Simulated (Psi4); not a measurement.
# OH− (hydroxide): PBE/aug-cc-pVDZ (sweep point 4)

What is the vertical ionisation energy of OH− (hydroxide) at PBE/aug-cc-pVDZ (sweep point 4)? 

The calculation is run with Psi4 1.11.

## Step 1: Starting point

OH− has 2 atoms, charge -1, and is taken as a singlet. SMILES: `[OH-]`. Geometry: relaxed at PBE0-D4/def2-TZVPD.

Bond lengths: O1–H2 0.964 Å.

## Step 2: The energy at PBE/aug-cc-pVDZ (sweep point 4)

The input, input.dat:

```
memory 1600 MB

molecule {
  -1 1
  O      0.411800    -0.131800     0.212500
  H     -0.411800     0.131800    -0.212500
  units angstrom
  symmetry c1
}

set {
  puream true
  scf_type pk
  dft_radial_points 99
  dft_spherical_points 590
}

result, w = energy("pbe/aug-cc-pVDZ", return_wfn=True)
print_variables()
```

Launch:

```
$ psi4 -n 1 input.dat output.dat
```

output.dat, cut to the lines that bear on the results:

```text
[...]
  Running in c1 symmetry.
[...]
  Nuclear repulsion =    4.393567039872164
[...]
  Multiplicity = 1
[...]
  Nalpha       = 5
  Nbeta        = 5
[...]
    Number of basis functions: 32
[...]
   @RKS iter   1:   -75.31849829015786    4.92631e-03   3.01791e-02 DIIS/ADIIS
[...]
   @RKS iter   8:   -75.73514614792921   -3.31290e-08   3.50052e-07 DIIS
[...]
    Orbital Energies [Eh]
    ---------------------
    Doubly Occupied:
       1A    -18.422537     2A     -0.519209     3A     -0.051055
       4A      0.084210     5A      0.084210
[...]
  @RKS Final Energy:   -75.73514614792921
   => Energetics <=
    Nuclear Repulsion Energy =              4.3935670398721642
    One-Electron Energy =                -116.1651302594211188
    Two-Electron Energy =                  45.0592009466158316
    DFT Exchange-Correlation Energy =      -9.0227838749961009
    Empirical Dispersion Energy =           0.0000000000000000
    VV10 Nonlocal Energy =                  0.0000000000000000
    Total Energy =                        -75.7351461479292141
[...]
 Multipole Moments:
 ------------------------------------------------------------------------------------
     Multipole            Electronic (a.u.)      Nuclear  (a.u.)        Total (a.u.)
 ------------------------------------------------------------------------------------
 L = 1.  Multiply by 2.5417464519 to convert [e a0] to [Debye]
 Dipole X            :          0.0000000           -0.0000000            0.0000000
 Dipole Y            :          0.0000000           -0.0000000            0.0000000
 Dipole Z            :          0.4015769           -0.8494811           -0.4479042
 Magnitude           :                                                    0.4479042
[...]
```

Run time: 2.6 s. Hardware: 1 thread of Intel Xeon 6975P-C (Granite Rapids), shared host; peak memory 0.33 GiB.

## Step 3: Doublet neutral OH, same level

The input, input.in:

```
memory 1.6 GB

molecule {
  0 2
  O      0.411800    -0.131800     0.212500
  H     -0.411800     0.131800    -0.212500
  symmetry c1
}

set reference uks
set puream true
set scf_type pk
set dft_radial_points 99
set dft_spherical_points 590
set maxiter 150

e_tot, wfn = energy('pbe/aug-cc-pVDZ', return_wfn=True)
```

Launch:

```
$ psi4 input.in input.out -n 1
```

input.out, cut to the lines that bear on the results:

```text
[...]
  Running in c1 symmetry.
[...]
  Nuclear repulsion =    4.393567039872164
[...]
  Multiplicity = 2
[...]
  Nalpha       = 5
  Nbeta        = 4
[...]
    Number of basis functions: 32
[...]
   @UKS iter   1:   -75.59540408283524   -2.71979e-01   1.25551e-02 ADIIS/DIIS
[...]
   @UKS iter   7:   -75.66292926149396   -2.91427e-08   7.71459e-07 DIIS
[...]
   @S^2 Observed:                7.520304342E-01
[...]
    Orbital Energies [Eh]
    ---------------------
    Alpha Occupied:
       1A    -18.850525     2A     -0.940681     3A     -0.431443
       4A     -0.367137     5A     -0.293933
    Alpha Virtual:
       6A     -0.029173     7A      0.088264     8A      0.097895
       9A      0.108603    10A      0.122249    11A      0.196086
      12A      0.264965    13A      0.272660    14A      0.462383
      15A      0.629531    16A      0.731365    17A      0.733183
      18A      0.856527    19A      0.882360    20A      1.012663
      21A      1.025340    22A      1.057205    23A      1.355243
      24A      1.709645    25A      1.723891    26A      2.103416
[...]
  @UKS Final Energy:   -75.66292926149396
   => Energetics <=
    Nuclear Repulsion Energy =              4.3935670398721642
    One-Electron Energy =                -112.5578101966245583
    Two-Electron Energy =                  41.2913814574030766
    DFT Exchange-Correlation Energy =      -8.7900675621446442
    Empirical Dispersion Energy =           0.0000000000000000
    VV10 Nonlocal Energy =                  0.0000000000000000
    Total Energy =                        -75.6629292614939573
[...]
 Multipole Moments:
 ------------------------------------------------------------------------------------
     Multipole            Electronic (a.u.)      Nuclear  (a.u.)        Total (a.u.)
 ------------------------------------------------------------------------------------
 L = 1.  Multiply by 2.5417464519 to convert [e a0] to [Debye]
 Dipole X            :         -0.0000000           -0.0000000           -0.0000000
 Dipole Y            :          0.0000000           -0.0000000            0.0000000
 Dipole Z            :          0.2253709           -0.8494811           -0.6241102
 Magnitude           :                                                    0.6241102
[...]
```

It took 3.3 s on 1 thread of Intel Xeon 6975P-C (Granite Rapids), shared host; peak memory 0.32 GiB.

## Step 4: Results

At PBE/aug-cc-pVDZ (sweep point 4):

| quantity | value |
| --- | --- |
| singlet OH−: total energy | -75.73515 Eh |
| singlet OH−: HOMO energy | 2.29 eV |
| singlet OH−: LUMO energy | 3.98 eV |
| singlet OH−: HOMO–LUMO gap (to an unbound level, set by the basis) | 1.69 eV |
| doublet neutral OH: total energy | -75.66293 Eh |
| doublet neutral OH: dipole moment | 1.59 D |
| doublet neutral OH: HOMO energy (highest over α and β) | -7.35 eV |
| doublet neutral OH: LUMO energy (lowest over α and β) | -6.51 eV |
| doublet neutral OH: ⟨S²⟩ | 0.752 |
| vertical detachment energy (to the doublet neutral) | 1.965 eV |

Removing an electron at fixed nuclei costs 1.97 eV (190 kJ/mol). −ε(HOMO) before ionisation, -2.29 eV, is 4.26 eV below this ionisation energy. The HOMO (singlet OH−) lies at positive energy, 2.29 eV, as semi-local functionals often give for anions; only total energies tell whether the electron is bound.
